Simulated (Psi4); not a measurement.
# wB97M-V/def2-TZVPPD run of BF (SMILES [B]F)

What is the vertical electron affinity of BF at wB97M-V/def2-TZVPPD? 

The results are computed with Psi4 1.11.

### 1 The molecule

BF has 2 atoms, charge 0, and is taken as a singlet. SMILES: `[B]F`. The shape is that of a PBE0-D4/def2-TZVP optimisation.

Bond lengths: B1–F2 1.263 Å.

### 2 The energy at wB97M-V/def2-TZVPPD

Input file input.dat:

```
memory 2.2 GB

molecule mol {
  0 1
  B      0.000000     0.000000    -0.009350
  F      0.000000     0.000000     1.253740
  symmetry c1
}

set basis def2-TZVPPD
set reference rks
set puream true
set e_convergence 1e-09
set d_convergence 1e-08
set scf_type pk
set dft_radial_points 99
set dft_spherical_points 590

result, w = energy('wb97m-v', return_wfn=True)
print_variables()
```

On the command line:

```sh
psi4 -n 1 input.dat output.dat
```

output.dat:

```text
[...]
  Running in c1 symmetry.
[...]
  Nuclear repulsion =   18.852951476260600
[...]
  Multiplicity = 1
[...]
  Nalpha       = 7
  Nbeta        = 7
[...]
    Number of basis functions: 77
[...]
   @RKS iter   1:  -124.66601319510501   -6.07837e-01   3.62937e-03 ADIIS/DIIS
[...]
   @RKS iter   9:  -124.68944908148671   -1.46088e-11   5.37555e-09 DIIS
[...]
    Orbital Energies [Eh]
    ---------------------
    Doubly Occupied:
       1A    -24.990032     2A     -7.003858     3A     -1.432480
       4A     -0.735712     5A     -0.642673     6A     -0.642673
       7A     -0.379069
[...]
  @RKS Final Energy:  -124.68944908148671
   => Energetics <=
    Nuclear Repulsion Energy =             18.8529514762605999
    One-Electron Energy =                -208.8426692370547357
    Two-Electron Energy =                  75.7496630854608952
    DFT Exchange-Correlation Energy =     -10.5090911976480577
    Empirical Dispersion Energy =           0.0000000000000000
    VV10 Nonlocal Energy =                  0.0596967914945800
    Total Energy =                       -124.6894490814867140
[...]
 Multipole Moments:
 ------------------------------------------------------------------------------------
     Multipole            Electronic (a.u.)      Nuclear  (a.u.)        Total (a.u.)
 ------------------------------------------------------------------------------------
 L = 1.  Multiply by 2.5417464519 to convert [e a0] to [Debye]
 Dipole X            :          0.0000000            0.0000000            0.0000000
 Dipole Y            :          0.0000000            0.0000000            0.0000000
 Dipole Z            :          0.0450609            0.3254674            0.3705284
 Magnitude           :                                                    0.3705284
[...]
```

It took 30 s on 1 thread of Intel Xeon at 2.50GHz (Skylake/Cascade Lake), shared host; peak memory 0.91 GiB.

### 3 The doublet anion

Input file job.py:

```python
import psi4

psi4.set_memory(2200000000)
psi4.set_num_threads(1)
psi4.set_output_file('run.log', False)

m = psi4.geometry("""
-1 2
B
F 1 1.26309
symmetry c1
no_reorient
no_com
""")

psi4.set_options({
    'basis': 'def2-TZVPPD',
    'reference': 'uks',
    'puream': True,
    'e_convergence': 1e-09,
    'd_convergence': 1e-08,
    'scf_type': 'pk',
    'dft_radial_points': 99,
    'dft_spherical_points': 590,
    'maxiter': 100,
})

e, wfn = psi4.energy("wb97m-v", return_wfn=True)
print(f'total energy {e:.8f} hartree = {e * 27.211386:.5f} eV')
for k, v in sorted(psi4.core.scalar_variables().items()):
    print(f'{k:45s} {v:18.10f}')
```

On the command line:

```sh
python job.py
```

run.log:

```text
[...]
  Running in c1 symmetry.
[...]
  Nuclear repulsion =   18.852951476260600
[...]
  Multiplicity = 2
[...]
  Nalpha       = 8
  Nbeta        = 7
[...]
    Number of basis functions: 77
[...]
   @UKS iter   1:  -124.54345858075811   -4.85282e-01   5.25336e-03 ADIIS/DIIS
[...]
   @UKS iter  12:  -124.64094701616452   -1.65983e-11   5.38105e-09 DIIS
[...]
   @S^2 Observed:                7.514852955E-01
[...]
    Orbital Energies [Eh]
    ---------------------
    Alpha Occupied:
       1A    -24.717152     2A     -6.707152     3A     -1.168566
       4A     -0.477419     5A     -0.390862     6A     -0.384611
       7A     -0.128420     8A      0.057122
    Alpha Virtual:
       9A      0.182277    10A      0.220205    11A      0.246936
      12A      0.294738    13A      0.294871    14A      0.320945
      15A      0.327481    16A      0.331795    17A      0.368358
      18A      0.372869    19A      0.386626    20A      0.446822
      21A      0.471768    22A      0.479618    23A      0.523837
      24A      0.669653    25A      0.748769    26A      0.749330
[...]
  @UKS Final Energy:  -124.64094701616452
   => Energetics <=
    Nuclear Repulsion Energy =             18.8529514762605999
    One-Electron Energy =                -212.5390932862474642
    Two-Electron Energy =                  79.5709910888738392
    DFT Exchange-Correlation Energy =     -10.5883044380602751
    Empirical Dispersion Energy =           0.0000000000000000
    VV10 Nonlocal Energy =                  0.0625081430087701
    Total Energy =                       -124.6409470161645174
[...]
 Multipole Moments:
 ------------------------------------------------------------------------------------
     Multipole            Electronic (a.u.)      Nuclear  (a.u.)        Total (a.u.)
 ------------------------------------------------------------------------------------
 L = 1.  Multiply by 2.5417464519 to convert [e a0] to [Debye]
 Dipole X            :         -0.0000000            0.0000000           -0.0000000
 Dipole Y            :         -0.0000000            0.0000000           -0.0000000
 Dipole Z            :          1.7787274            0.3254674            2.1041949
 Magnitude           :                                                    2.1041949
[...]
```

The script printed:

```text
total energy -124.64094702 hartree = -3391.65292 eV
CURRENT ENERGY                                   -124.6409470162
CURRENT REFERENCE ENERGY                         -124.6409470162
DD SOLVATION ENERGY                                 0.0000000000
DFT FUNCTIONAL TOTAL ENERGY                      -124.6409470162
DFT TOTAL ENERGY                                 -124.6409470162
DFT VV10 ENERGY                                     0.0625081430
DFT XC ENERGY                                     -10.5883044381
GRID ELECTRONS ALPHA                                8.0000000074
GRID ELECTRONS BETA                                 7.0000000055
GRID ELECTRONS TOTAL                               15.0000000130
NUCLEAR REPULSION ENERGY                           18.8529514763
ONE-ELECTRON ENERGY                              -212.5390932862
PCM POLARIZATION ENERGY                             0.0000000000
PE ENERGY                                           0.0000000000
SCF ITERATION ENERGY                             -124.6409470162
SCF ITERATIONS                                     12.0000000000
SCF TOTAL ENERGY                                 -124.6409470162
TWO-ELECTRON ENERGY                                79.5709910889
XC GRID RADIAL POINTS                              99.0000000000
XC GRID SPHERICAL POINTS                          590.0000000000
XC GRID TOTAL POINTS                           114785.0000000000
```

Wall time 47 s (1 thread of Intel Xeon at 2.50GHz (Skylake/Cascade Lake), shared host); peak memory 0.91 GiB.

### 4 Outcome

At wB97M-V/def2-TZVPPD:

```
                                         quantity          value
                         singlet BF: total energy  -124.68945 Eh
                        singlet BF: dipole moment         0.94 D
                          singlet BF: HOMO energy      -10.31 eV
                          singlet BF: LUMO energy        0.99 eV
                        singlet BF: HOMO–LUMO gap       11.31 eV
                      doublet anion: total energy  -124.64095 Eh
doublet anion: HOMO energy (highest over α and β)        1.55 eV
 doublet anion: LUMO energy (lowest over α and β)        4.93 eV
                              doublet anion: ⟨S²⟩          0.751
vertical electron affinity (to the doublet anion)      -1.320 eV
```

What this shows: The anion lies 1.32 eV (127 kJ/mol) above the neutral: the electron isn't bound at this level, and such a value depends on the basis. The HOMO (doublet anion) lies at positive energy, 1.55 eV; only total energies tell whether the electron is bound.
